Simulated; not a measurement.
A made-up structure of C$_{2}$H$_{3}$S$_{2}$ (charge +1), closed shell:

| atom | x (Å) | y (Å) | z (Å) |
| --- | --- | --- | --- |
| C1 | -0.8496 | 0.3669 | -0.4014 |
| C2 | 0.1350 | 0.5903 | 0.4702 |
| S3 | 1.3317 | -0.5702 | -0.1346 |
| S4 | -0.2928 | -0.9650 | -1.4064 |
| H5 | -1.1399 | -2.0139 | -1.5849 |
| H6 | 0.3137 | 1.3029 | 1.2619 |
| H7 | 1.1630 | -1.5929 | 0.7458 |

It is relaxed with PBE-D4/def2-SVP and then PBE0-D4/def2-TZVP. Atoms count as bonded within 1.22 times the sum of their covalent radii (H–H: 0.88 Å). The end point is not checked to be a true minimum.

**Question.** Does its bonding change? (A judgement: the text doesn't fix the answer.)

**Answer.** The calculation gives: Yes. Formed: none; broken: S3–S4.

Where it ends: The first stage lowers the energy by 4.98 eV in 20 steps. It ends as C₂H₃S₂ ([SH][C][CH][SH]), total charge +1:
C1  (-0.302, -0.278, -0.605)
C2  (0.353, 0.270, 0.377)
S3  (1.681, -0.320, 1.288)
S4  (-0.929, -0.790, -1.961)
H5  (-1.968, -1.531, -1.476)
H6  (-0.008, 1.252, 0.697)
H7  (1.834, -1.484, 0.630)
(Å)

Labels in which every atom is bracketed show which atoms are joined, not bond orders.

For scale, one of the runs: PBE0-D4/def2-TZVP relaxation, 154 basis functions, launched by `dft run in.yaml --threads 2 --pin off --events-out ev --progress --plain --max-ram 4352MiB`. The run took about 46 s on 2 CPU threads of an Arm Neoverse V1 (shared host).
